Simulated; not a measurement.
We consider 1T (CdI2-type) SnSe₂, described by HSE06-D3(BJ) (PAW).

Rigid layers of the crystal as relaxed at this level are moved apart or together:

```
run   k mesh  layer repeat (Å)  energy against free layers (meV/Å²)  gap on the mesh (eV)
---  -------  ----------------  -----------------------------------  --------------------
1    12×12×6              5.94                               -32.25                 1.088
2    12×12×6              6.14                               -31.71                 1.346
3    12×12×6              6.54                               -27.56                 1.405
4    12×12×6              7.14                               -19.49                 1.449
5    12×12×4              9.14                                -4.91                 1.525
```

The lowest energy of these points lies at a layer repeat of 5.94 Å, the shortest one tried, so the energies alone do not bracket the minimum.

Spin–orbit coupling is not included.

The program is a quantum-chemistry and plane-wave code.
